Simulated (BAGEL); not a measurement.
# BH2 (boron dihydride) at UHF/6-31G(d) (density fitting with cc-pvqz-jkfit, spherical functions)

What is the vertical ionisation energy of BH2 (boron dihydride) at UHF/6-31G* (density fitting with cc-pvqz-jkfit, spherical functions)? 

The calculation is run with BAGEL 1.2.2.

6 further runs of the same task are left out: 6 set aside as unsound or not needed.

### 1 The system as given

BH2: 3 atoms, total charge 0, spin state doublet. SMILES: `[BH2]`. The shape is that of a PBE0-D4/def2-TZVP optimisation.

Bond lengths: B1–H2 1.191 Å, B1–H3 1.191 Å. Angles: H2–B1–H3 129.4°.

### 2 A single-point energy at UHF/6-31G(d) (density fitting with cc-pvqz-jkfit, spherical functions)

input.json reads:

```json
{ "bagel": [

{
  "title": "molecule",
  "basis": "6-31gs.json",
  "df_basis": "cc-pvqz-jkfit",
  "angstrom": true,
  "geometry": [
    { "atom": "B", "xyz": [    0.265070,   -0.167660,    0.129730 ] },
    { "atom": "H", "xyz": [    0.292070,    1.014920,    0.270850 ] },
    { "atom": "H", "xyz": [   -0.557150,   -0.847260,   -0.400590 ] }
  ]
},
{
  "title": "uhf",
  "nopen": 1
},
{
  "title": "print",
  "file": "orbitals.molden",
  "orbitals": true
}

]}
```

The basis set 6-31G* is read from a file made from the Basis Set Exchange's data (not shown).

The run is started by

```bash
BAGEL_NUM_THREADS=1 BAGEL input.json > input.out
```

The program printed:

```text
* using 1 threads per process

  ===============================================================
  ===============================================================

  *** Geometry ***

  { "atom" : "B", "xyz" : [      0.500910,     -0.316831,      0.245154 ] },
  { "atom" : "H", "xyz" : [      0.551932,      1.917921,      0.511832 ] },
  { "atom" : "H", "xyz" : [     -1.052861,     -1.601089,     -0.757005 ] },

  Number of auxiliary basis functions:      208

  Since a DF basis is specified, we compute 2- and 3-index integrals:
    o Being stored without compression. Storage requirement is 0.001 GB

  Number of basis functions:       18
  Number of electrons      :        7

    * METHOD: MOLECULE                             0.01

  *** Open-shell HF ***

  === Nuclear Repulsion ===
     4.6877732076

      * DIIS with orbital gradients will be used.

  === UHF iteration (6-31gs.json) ===
      0        -25.72344049          0.03989488           0.00
      1        -25.74496219          0.01384068           0.00
      2        -25.74811816          0.00584987           0.00
      3        -25.74895586          0.00106477           0.00
      4        -25.74902187          0.00011847           0.00
      5        -25.74902859          0.00003070           0.00
      6        -25.74902978          0.00001863           0.00
      7        -25.74903028          0.00000549           0.00
      8        -25.74903029          0.00000196           0.00
      9        -25.74903029          0.00000022           0.00
     10        -25.74903029          0.00000003           0.00
     11        -25.74903029          0.00000001           0.00
    * SCF iteration converged.

    * S^2 (UHF) is 0.7523

    * Permanent dipole moment:
           (    0.079164,    -0.050072,     0.038745) a.u.

    * METHOD: UHF                                  0.02

    * METHOD: PRINT                                0.00

  ===============================================================
```

Run time: 0.18 s. Hardware: 1 thread of AMD EPYC 9R45 (Zen 5), shared host.

### 3 The singlet cation

Changes to input.json since step 2:

```diff
@@ -13,11 +13,4 @@
 },
-{
-  "title": "uhf",
-  "nopen": 1
-},
-{
-  "title": "print",
-  "file": "orbitals.molden",
-  "orbitals": true
-}
+{ "title": "hf", "charge": 1 },
+{ "title": "print", "file": "orbitals.molden", "orbitals": true }
```

The basis set 6-31G* is read from a file made from the Basis Set Exchange's data (not shown).

The run is started by

```bash
BAGEL_NUM_THREADS=1 BAGEL input.json > input.out
```

The program printed:

```text
* using 1 threads per process

  ===============================================================
  ===============================================================

  *** Geometry ***

  { "atom" : "B", "xyz" : [      0.500910,     -0.316831,      0.245154 ] },
  { "atom" : "H", "xyz" : [      0.551932,      1.917921,      0.511832 ] },
  { "atom" : "H", "xyz" : [     -1.052861,     -1.601089,     -0.757005 ] },

  Number of auxiliary basis functions:      208

  Since a DF basis is specified, we compute 2- and 3-index integrals:
    o Being stored without compression. Storage requirement is 0.001 GB

  Number of basis functions:       18
  Number of electrons      :        7

    * METHOD: MOLECULE                             0.01

  *** RHF ***

  === Nuclear Repulsion ===
     4.6877732076

      * DIIS with orbital gradients will be used.

  === RHF iteration (6-31gs.json) ===
      0        -25.39580300          0.02673352           0.00
      1        -25.43336588          0.00655701           0.00
      2        -25.43529108          0.00131192           0.00
      3        -25.43537003          0.00025634           0.00
      4        -25.43537258          0.00002358           0.00
      5        -25.43537261          0.00000128           0.00
      6        -25.43537261          0.00000012           0.00
      7        -25.43537261          0.00000001           0.00
      8        -25.43537261          0.00000000           0.00
    * SCF iteration converged.

    * Permanent dipole moment:
           (   -0.319372,     0.202005,    -0.156308) a.u.

    * METHOD: HF                                   0.01

    * METHOD: PRINT                                0.00

  ===============================================================
```

Wall time 0.18 s (1 thread of AMD EPYC 9R45 (Zen 5), shared host).

### 4 Results

At UHF/6-31G* (density fitting with cc-pvqz-jkfit, spherical functions):

| quantity | value |
| --- | --- |
| doublet BH2: total energy | -25.74903 Eh |
| doublet BH2: dipole moment | 0.26 D |
| doublet BH2: ⟨S²⟩ | 0.752 |
| singlet cation: total energy | -25.43537 Eh |
| singlet cation: HOMO energy | -23.48 eV |
| singlet cation: LUMO energy | -7.72 eV |
| singlet cation: HOMO–LUMO gap | 15.76 eV |
| vertical ionisation energy (to the singlet cation) | 8.535 eV |

What this shows: Removing an electron at fixed nuclei costs 8.54 eV (824 kJ/mol). 
